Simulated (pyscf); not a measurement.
Homolytic dissociation enthalpies at 298 K of C–Ge, C–Si, C–Sn bonds in 7 gas-phase molecules, in eV. PySCF, gas phase, ωB97X-D3(BJ)/def2-SVP geometries. Both columns use the same structures and thermal terms. Rows were drawn at random from the closed-shell molecules with such a bond whose radicals are computed, keep their shape and have no isomer in the data more than 5 kcal/mol lower.

```csv
row,molecule,radicals,PBE/def2-TZVP,ωB97M-D3(BJ)/def2-TZVP
1,H₃C–SnH(CH₃)–CH₃,CH₃• + H₃C–SnH•–CH₃,2.86,2.98
2,HO–Si(OH)(OH)–C(F)(F)–F,HO–Si•(OH)–OH + F–C•(F)–F,3.64,4.13
3,F–SiH(O–SiH₃)–C(F)(F)–F,F–SiH•–O–SiH₃ + F–C•(F)–F,3.50,3.93
4,F–C(F)(O–Si(F)(F)–F)–Si(F)(F)–F,F–C•(F)–O–Si(F)(F)–F + F–Si•(F)–F,3.44,3.88
5,F–CH(F)–SiH(F)–O–SiH₃,F–CH•–F + F–SiH•–O–SiH₃,3.31,?
6,H₃C–SiH₂–NH–SiH₂–NH₂,CH₃• + H₂N–SiH₂–NH–SiH₂•,3.65,3.94
7,H₃C–Ge(F)(F)–F,CH₃• + F–Ge•(F)–F,3.53,3.73
```

Question: Fit a line that carries the PBE values to the last column and predict row 5.

Answer: In the 6 complete rows the last column lies 0.12 to 0.49 eV from PBE (mean 0.33, median 0.36). Least squares gives y = -0.77 + 1.32·x with residuals of 0.10 eV (root mean square). For row 5: -0.77 + 1.32 × 3.31 = 3.60 eV. The computed value is 3.71 eV, 0.11 over the line. Elements up to Kr have no core potential and no relativistic terms here. Elements past Kr carry the def2 core potentials, without spin-orbit coupling.
